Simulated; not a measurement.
Someone proposes this structure and relaxes it. [CHO]+ (intended: bonds C1–O2, C1–H3), all coordinates scaled by 0.88.

```xyz
3

C      0.0021     0.0000     0.0000
O      0.9617     0.0114     0.0123
H     -0.9638    -0.0114    -0.0123
```
Charge +1, spin multiplicity 1.

Task: Where does a relaxation with frozen-core CCSD(T)/def2-TZVP, restricted take it?

Result: After 6 energy evaluations the energy has fallen by 2.61 eV and the intended bonds are there. The end point (C∞v): minimum.

Final geometry:
Bonds (Å): C1–O2 1.112, C1–H3 1.097; angles (°): O2–C1–H3 180.0.

Bonds are judged by distance (1.2 times the sum of covalent radii, 1.32 for bridging hydrogen, 1.5 where pieces are held stiffly; atoms across a flat four-ring of two O, N, S or halogen bridges, and doubly bridged s-block atoms, are not joined).
